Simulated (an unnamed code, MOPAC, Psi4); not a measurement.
Molecule: pyridine, C$_{5}$H$_{5}$N, net charge 0, singlet state. SMILES: c1ccncc1
Structure (B3LYP-D3(BJ)/def2-TZVP (unnamed code) minimum search):
```xyz
11

N     -0.0083    -0.0086     1.4115
C      0.0081     0.0084    -1.3785
C     -0.0095     1.1349     0.7265
C      0.0010    -1.1436     0.7127
C      0.0094    -1.1892    -0.6767
C     -0.0015     1.1973    -0.6623
H      0.0145     0.0150    -2.4610
H     -0.0171     2.0459     1.3156
H      0.0018    -2.0618     1.2907
H      0.0168    -2.1411    -1.1908
H     -0.0029     2.1554    -1.1648
```
Charge 0, spin multiplicity 1.

Wanted: size of the dipole moment, in D. Conventions: dispersion terms only where a functional's name holds one; LANL2DZ all-electron up to Ne; six Cartesian d functions in 6-31G* and its kin unless marked 5d; 6-311+G** with 5d; no spin-orbit coupling; non-relativistic. First-principles rows: single points at B3LYP-D3(BJ) geometries (unnamed code). Semi-empirical rows: dipoles at the shared geometry.

Measured values: NIST CCCBDB, as tabulated in the package chemicals; dipoles are vibrational averages. 

Value to compare with, the measured value: 2.19 D.

```json
[
 {"level": "PM3", "program": "MOPAC", "size of the dipole moment (D)": "1.95", "error": "-0.24"},
 {"level": "MNDO", "program": "MOPAC", "size of the dipole moment (D)": "1.97", "error": "-0.22"},
 {"level": "BLYP/6-31G*", "program": "unnamed code", "size of the dipole moment (D)": "2.10", "error": "-0.09"},
 {"level": "B3LYP/3-21G", "program": "unnamed code", "size of the dipole moment (D)": "2.24", "error": "0.05"},
 {"level": "B3LYP/LANL2DZ", "program": "unnamed code", "size of the dipole moment (D)": "2.67", "error": "0.48"},
 {"level": "B3LYP/6-31G", "program": "unnamed code", "size of the dipole moment (D)": "2.48", "error": "0.29"},
 {"level": "B3LYP/def2-SVP", "program": "unnamed code", "size of the dipole moment (D)": "2.14", "error": "-0.05"},
 {"level": "B3LYP/cc-pVDZ", "program": "unnamed code", "size of the dipole moment (D)": "2.03", "error": "-0.16"},
 {"level": "wB97X-D/6-311+G**", "program": "Psi4", "size of the dipole moment (D)": "2.38", "error": "0.19"}
]
```

Among the 9 habitual levels, B3LYP/LANL2DZ lies farthest from the measured value (0.48 D); 4 of 9 lie above it, and their mean absolute error is 0.20 D, the median 0.19. One case shows no general order.

The levels are drawn from those run, B3LYP/6-31G* more often than the rest, none by its result; runs whose electronic state is in doubt are left out.
